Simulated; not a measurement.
Relaxation of [hydrogen isocyanide]+ (intended: bonds C1–N2, N2–H3; bond C1-N2 stretched by 1.4 A). Method: frozen-core CCSD(T)/6-31G, unrestricted.

Input:
```yaml
crystal:
  periodic: [false, false, false]
  atoms:
    - { symbol: C, position_ang: [2.0087, 0.3448, 0.0] }
    - { symbol: N, position_ang: [-0.5126, -0.0879, 0.0] }
    - { symbol: H, position_ang: [-1.4961, -0.2568, 0.0] }
basis:
  gaussian: { orbitals: "6-31G" }
correlation:
  method: ccsd_t
scf:
  omitted_lower_state_checks: [cluster_reference, increment]
total_charge: 1
magnetization:
  spin_polarized: true
  initial_magnetization: 1
relax:
  f_tol: 0.004
  max_steps: 150
  escape_saddle: false
```

Output:

```
[...]
densities: 0.06 GiB planned
second order -3.82035256 eV of doubles, -0.00000000 eV of singles
coupled cluster: 0.06 GiB planned
cycle   1  -4.07117825 eV  change   -2.5e-1 eV  update   1.0e-1  0.00 s
cycle   2  -4.41102693 eV  change   -3.4e-1 eV  update   5.1e-2  0.00 s
cycle   3  -4.63599374 eV  change   -2.2e-1 eV  update   4.0e-2  0.00 s
cycle   4  -4.70126565 eV  change   -6.5e-2 eV  update   2.8e-2  0.00 s
cycle   5  -4.75428000 eV  change   -5.3e-2 eV  update   2.4e-2  0.00 s
cycle   6  -4.73978857 eV  change    1.4e-2 eV  update   2.4e-2  0.00 s
cycle   7  -4.71909728 eV  change    2.1e-2 eV  update   2.4e-2  0.00 s
cycle   8  -4.63954125 eV  change    8.0e-2 eV  update   2.3e-2  0.00 s
cycle   9  -4.62953897 eV  change    1.0e-2 eV  update   1.6e-2  0.00 s
cycle  10  -4.60258870 eV  change    2.7e-2 eV  update   1.1e-2  0.00 s
cycle  11  -4.59799565 eV  change    4.6e-3 eV  update   6.8e-3  0.00 s
cycle  12  -4.58997892 eV  change    8.0e-3 eV  update   3.1e-3  0.00 s
cycle  13  -4.58843466 eV  change    1.5e-3 eV  update   2.5e-3  0.00 s
cycle  14  -4.58989539 eV  change   -1.5e-3 eV  update   8.8e-4  0.00 s
cycle  15  -4.58970374 eV  change    1.9e-4 eV  update   5.9e-4  0.00 s
cycle  16  -4.58983937 eV  change   -1.4e-4 eV  update   2.7e-4  0.00 s
cycle  17  -4.58996365 eV  change   -1.2e-4 eV  update   1.2e-4  0.00 s
cycle  18  -4.59008200 eV  change   -1.2e-4 eV  update   8.5e-5  0.00 s
cycle  19  -4.59028144 eV  change   -2.0e-4 eV  update   4.8e-5  0.00 s
cycle  20  -4.59032688 eV  change   -4.5e-5 eV  update   1.8e-5  0.00 s
cycle  21  -4.59034364 eV  change   -1.7e-5 eV  update   8.5e-6  0.00 s
cycle  22  -4.59034958 eV  change   -5.9e-6 eV  update   4.1e-6  0.00 s
cycle  23  -4.59035093 eV  change   -1.3e-6 eV  update   2.2e-6  0.00 s
cycle  24  -4.59035309 eV  change   -2.2e-6 eV  update   1.2e-6  0.00 s
cycle  25  -4.59035430 eV  change   -1.2e-6 eV  update   6.6e-7  0.00 s
cycle  26  -4.59035433 eV  change   -3.4e-8 eV  update   3.5e-7  0.00 s
cycle  27  -4.59035474 eV  change   -4.1e-7 eV  update   2.0e-7  0.00 s
cycle  28  -4.59035491 eV  change   -1.7e-7 eV  update   9.7e-8  0.00 s
cycle  29  -4.59035505 eV  change   -1.4e-7 eV  update   7.0e-8  0.00 s
cycle  30  -4.59035522 eV  change   -1.7e-7 eV  update   6.5e-8  0.00 s
cycle  31  -4.59035517 eV  change    4.6e-8 eV  update   5.1e-8  0.00 s
cycle  32  -4.59035523 eV  change   -5.3e-8 eV  update   5.1e-8  0.00 s
cycle  33  -4.59035523 eV  change   -6.2e-9 eV  update   3.1e-8  0.00 s
cycle  34  -4.59035521 eV  change    2.4e-8 eV  update   4.3e-8  0.00 s
cycle  35  -4.59035521 eV  change  -9.0e-10 eV  update   2.9e-8  0.00 s
cycle  36  -4.59035522 eV  change   -6.9e-9 eV  update   2.4e-8  0.00 s
cycle  37  -4.59035522 eV  change   -4.8e-9 eV  update   4.4e-8  0.00 s
cycle  38  -4.59035522 eV  change    4.2e-9 eV  update   2.2e-8  0.00 s
cycle  39  -4.59035522 eV  change   -3.0e-9 eV  update   2.3e-8  0.00 s
coupled cluster: 0.06 GiB planned
cycle   1  -4.59035474 eV  update   2.5e-7  0.00 s
cycle   2  -4.59035481 eV  change   -7.2e-8 eV  update   1.8e-7  0.00 s
cycle   3  -4.59035480 eV  change    7.0e-9 eV  update   1.7e-7  0.00 s
cycle   4  -4.59035463 eV  change    1.7e-7 eV  update   1.8e-7  0.00 s
cycle   5  -4.59035418 eV  change    4.5e-7 eV  update   1.5e-7  0.00 s
cycle   6  -4.59035388 eV  change    3.0e-7 eV  update   8.6e-8  0.00 s
cycle   7  -4.59035375 eV  change    1.3e-7 eV  update   3.9e-8  0.00 s
cycle   8  -4.59035373 eV  change    2.3e-8 eV  update   1.6e-8  0.00 s
cycle   9  -4.59035371 eV  change    2.2e-8 eV  update   8.3e-9  0.00 s
cycle  10  -4.59035370 eV  change    9.7e-9 eV  update   4.7e-9  0.00 s
cycle  11  -4.59035369 eV  change    5.9e-9 eV  update   2.6e-9  0.00 s
cycle  12  -4.59035369 eV  change    3.8e-9 eV  update   1.3e-9  0.00 s
cycle  13  -4.59035369 eV  change  -2.5e-10 eV  update  7.7e-10  0.00 s
perturbative tasks: 0 of 80
perturbative correction -0.17061753 eV, -0.0062700786 hartree
the calculation of the forces begins
densities: 0.06 GiB planned
WARN: the results are in doubt because the forces depend on a large response of the orbitals (multiplier 0.023) and may be wrong
relax step  97: F+E_penalty+E_count = -2518.26273459 eV  Δ(F+E_penalty+E_count) = +1.881e-5 eV  max|allowed force component| = 1.323e-1 eV/Å  Δτ_max = 0.0000 Å  (779 SCF iters, rejected (line search))
Unfinished report: …
this run last wrote the structure of step 75 to last_step.txt
Error: geometry relaxation stalled after 97 steps at max|allowed force component| = 1.32e-1 eV/Å: a line search along the steepest descent rejected every trial down to a displacement of 1.9e-6 Å, where the energy changed by +1.88e-5 eV against the -3.77e-7 eV the forces predict — the energy disagrees with the forces at that scale, which further steps cannot mend; in a Gaussian basis set `accuracy: high`, else tighten `scf.convergence` (under a hybrid functional on plane waves `scf.exx.energy_threshold` too), narrow the smearing (`scf.occupations.width`), refine the k-mesh (`kpoints`) and, where the input allows it, the basis (`basis.ecutwfc`)
```

The run did not converge; its last values are not results. Cause: geometry relaxation stalled after 97 steps at max|allowed force component| = 1.32e-1 eV/Å: a line search along the steepest descent rejected every trial down to a displacement of 1.9e-6 Å, where the energy changed by +1.88e-5 eV against the -3.77e-7 eV the ….
